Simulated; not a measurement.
# YSeF: from a trial structure to a relaxed crystal

Theory: DFT PBE, scalar-relativistic, plane waves, PAW. Cutoff 420 eV, Γ-centred k mesh, Gaussian smearing, no spin polarisation in the final step.

YSeF was placed on the sites of a reported RbAuS cell (Cmcm, No. 63), with Y in place of Rb, Se in place of Au, F in place of S, at a guessed volume.

```yaml
crystal:
  lattice:
    - [3.02735, -3.70222, 0.00000]
    - [3.02735, 3.70222, 0.00000]
    - [0.00000, 0.00000, 6.01549]
  atoms:
    - { symbol: Y, position: [0.62470, 0.37530, 0.25000] }
    - { symbol: Y, position: [0.37530, 0.62470, 0.75000] }
    - { symbol: Se, position: [0.00000, 0.00000, 0.00000] }
    - { symbol: Se, position: [0.00000, 0.00000, 0.50000] }
    - { symbol: F, position: [0.20000, 0.80000, 0.25000] }
    - { symbol: F, position: [0.80000, 0.20000, 0.75000] }
```

Steps on the 4×4×4 mesh (6 atoms). 12 of 18 steps are shown, and the free energy counts from the last. Trial steps that were taken back and renewals of the plane-wave basis can be among the rows.

```
step  ΔF (meV/atom) V (Å³/atom) P (GPa) largest force component (eV/Å)
   1         1984.4        22.47     1.37                           3.226
   3         1320.8        21.09    -3.33                           3.694
   4          964.7        20.35    -4.62                           3.509
   6          367.3        18.52    -0.44                           1.189
   7          220.7        17.85     3.03                           0.895
   9           81.5        17.53     2.51                           0.168
  10           76.5        17.86     0.07                           0.008
  12           25.9        17.86     2.79                           0.004
  13            4.9        18.29     0.96                           0.001
  15            2.5        18.52     0.01                           0.004
  16            0.1        18.52     0.22                           0.004
  18            0.0        18.58     0.02                           0.000
```

A final relaxation ran on a 12×12×4 mesh. The relaxed crystal, P6_3/mmc (No. 194):

Space group P6_3/mmc (No. 194). a = 4.000 Å, b = 4.000 Å, c = 8.045 Å, α = 90.00°, β = 90.00°, γ = 120.00°
```tsv
atom	site	symmetry	x	y	z
Y	2d	-6m2	0.3333	0.6667	0.7500
Se	2a	-3m.	0.0000	0.0000	0.5000
F	2c	-6m2	0.6667	0.3333	0.7500
```

```
Volume per atom          : 18.58 Å³
Density                  : 5.57 g/cm³
Energy over the elements : -2.827 eV/atom
Gap on the 12×12×4 mesh  : 1.81 eV
```

Formation energies are uncorrected and refer to the elements' standard structures at the same level (F₂ as a molecule).

The final run used a 12×12×4 mesh on its 6-atom cell and 0.02 eV smearing.

Symmetry constrained the relaxation, so the result can be a saddle point.

Cost: 4 runs of about 3.9 core-minutes in all, on Arm Neoverse V1 (shared hosts).